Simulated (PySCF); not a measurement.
Molecule: SMILES F/C=C/C(C)C, C5H9F.

Geometry:
```tsv
atom	x (Å)	y (Å)	z (Å)
C1	-0.833	1.504	-1.177
C2	-0.437	0.400	-0.197
C3	-1.597	-0.566	0.045
C4	0.777	-0.336	-0.687
C5	1.936	-0.379	-0.040
F6	2.995	-1.039	-0.509
H7	-0.014	2.225	-1.318
H8	-1.081	1.081	-2.164
H9	-1.718	2.053	-0.818
H10	-0.180	0.874	0.767
H11	-1.329	-1.334	0.786
H12	-1.877	-1.083	-0.887
H13	-2.487	-0.030	0.410
H14	0.701	-0.871	-1.641
H15	2.136	0.113	0.918
```

Geometry PBE0-D3(BJ)/def2-SVP throughout; GIAO in PySCF 2.14, gas phase, one conformer, non-relativistic; equivalent atoms averaged; basis pcSseg-1.

For orientation, BLYP gives these shifts δ (against TMS, CFCl3 at the same level): C5 156.2, C4 124.4, C1/C3 27.3, C2 33.4, F6 -128.8, H15 6.72, H14 5.14, H10 1.93, H7/H8/H9/H11/H12/H13 1.06 ppm.

A run gave: C5 161.4, C4 129.5, C1/C3 26.4, C2 31.7, F6 -134.5, H15 6.82, H14 5.32, H10 2.08, H7/H8/H9/H11/H12/H13 1.03 ppm (shifts δ (against TMS, CFCl3 at the same level)).

Question: Which functional was used in that run?
A. LDA
B. BHandHLYP
C. WP04
D. B3LYP

Answer: A. C5 tells them apart best: LDA gives 161.4, BHandHLYP gives 157.1, B3LYP gives 157.1, WP04 gives 156.4 ppm.

Wall-clock times with 15 atoms in the input: B3LYP/pcSseg-1 NMR shielding, 13 s; BHandHLYP/pcSseg-1 NMR shielding, 14 s; WP04/pcSseg-1 NMR shielding, 15 s; LDA/pcSseg-1 NMR shielding, 16 s; BLYP/pcSseg-1 NMR shielding, 20 s. They ran on one thread (processor not recorded). The times give a sense of scale, and aren't a controlled comparison.
